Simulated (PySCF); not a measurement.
Gas-phase reaction: 2 (CH₃)₃Si + 4 SiF₄ + F₂ = 6 CH₃SiF₃

Computed with PySCF and rigid-rotor harmonic-oscillator thermochemistry at 1 bar. † marks an energy on the PBE0/def2-TZVP geometry and frequencies; other levels use their own. CCSD(T) freezes the core. 6-31G* has spherical d functions here. Open shells (unrestricted): (CH₃)₃Si (multiplicity 2); the rest are closed-shell singlets. B3LYP is the form with VWN-RPA correlation. (CH₃)₃Si: computed as isolated molecules; such fragments, hydroxides, amides, oligomers or adducts are transient or little studied in the gas. CCSD(T) isn't extrapolated to the basis-set limit. The harmonic model lacks anharmonicity and excited electronic states, which grow with temperature; levels with a mode under 35 cm⁻¹ are left out. Internal rotation in (CH₃)₃Si, CH₃SiF₃ is treated as a harmonic vibration of one conformer, which makes the entropy rough.

ΔH° and ΔS° at 298 K: B3LYP/6-31G* -1265 kJ, -124 J/K; B3LYP/def2-TZVP† -1264 kJ, -120 J/K; CCSD(T)/def2-SVP† -1220 kJ, -120 J/K.

Problem. With the heat capacities included, give log10 K (1 bar) at 800, 1000, 1200, 2000, 2500 K from B3LYP/6-31G*, B3LYP/def2-TZVP†, CCSD(T)/def2-SVP†.

Solution. 
```json
[
 {"T (K)": "800", "B3LYP/6-31G*": "76.2", "B3LYP/def2-TZVP†": "76.3", "CCSD(T)/def2-SVP†": "73.4"},
 {"T (K)": "1000", "B3LYP/6-31G*": "59.7", "B3LYP/def2-TZVP†": "59.9", "CCSD(T)/def2-SVP†": "57.6"},
 {"T (K)": "1200", "B3LYP/6-31G*": "48.8", "B3LYP/def2-TZVP†": "48.9", "CCSD(T)/def2-SVP†": "47.0"},
 {"T (K)": "2000", "B3LYP/6-31G*": "26.9", "B3LYP/def2-TZVP†": "27.1", "CCSD(T)/def2-SVP†": "26.0"},
 {"T (K)": "2500", "B3LYP/6-31G*": "20.4", "B3LYP/def2-TZVP†": "20.6", "CCSD(T)/def2-SVP†": "19.7"}
]
```
